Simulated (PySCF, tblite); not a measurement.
Isomers of C3H7O2P, one GFN2-xTB conformer each. Single-point energies are computed at PBE0/pcSseg-1 (PySCF, gas phase, no added dispersion term), electronic only.

```json
{"SMILES": "COC(=O)PC", "GFN2-xTB relative energy (kcal/mol)": "2.2"}
{"SMILES": "C=C[P@H](=O)CO", "GFN2-xTB relative energy (kcal/mol)": "0.0"}
```

Conformers: `[CH3:1][O:2][C:3](=[O:4])[PH:5][CH3:6]` with C1–O2–C3–O4 0°, O2–C3–P5–C6 -59°; `[CH2:1]=[CH:2][P@H:3](=[O:4])[CH2:5][OH:6]` with C1–C2–P3–O4 3°, C2–P3–C5–O6 77°, P3–C5–O6–H 47°.

What does PBE0/pcSseg-1 give for the same structures?

```
        SMILES  PBE0/pcSseg-1 E (Eh)  PBE0/pcSseg-1 (kcal/mol)  GFN2-xTB (kcal/mol)  point group
     COC(=O)PC            -609.85707                       0.0                  2.2           C1
C=C[P@H](=O)CO            -609.82841                      18.0                  0.0           C1
```

GFN2-xTB puts C=C[P@H](=O)CO lowest instead. As drawn, the lower has a C=O bond and a C(=O)–O unit, which the higher lacks; the higher has an O–H bond, a P=O bond and a C=C bond outside aromatic rings, which the lower lacks.

Which frontier levels, dipoles and rotational constants go with these structures?

```json
{"SMILES": "COC(=O)PC", "HOMO (eV, PBE0/pcSseg-1)": "-7.13", "LUMO (eV)": "-0.20", "dipole (D)": "2.41", "A, B, C (MHz)": "5021, 1946, 1580"}
{"SMILES": "C=C[P@H](=O)CO", "HOMO (eV, PBE0/pcSseg-1)": "-7.62", "LUMO (eV)": "-0.85", "dipole (D)": "3.06", "A, B, C (MHz)": "4204, 2175, 1899"}
```

What happens when harmonic zero-point energies from GFN2-xTB frequencies are added?

| SMILES | ZPE (kcal/mol) | electronic (kcal/mol) | with ZPE (kcal/mol) |
| --- | --- | --- | --- |
| COC(=O)PC | 60.2 | 0.0 | 0.0 |
| C=C[P@H](=O)CO | 60.0 | 18.0 | 17.8 |

The zero-point energies span 0.2 kcal/mol. The order is unchanged.

Wall time of the runs with 13 atoms in the input, where recorded: PBE0/pcSseg-1 NMR shielding in PySCF (2 runs), 16 to 19 s each. They ran on one thread of Arm Neoverse V2 (where recorded). Some hosts were shared with other jobs.
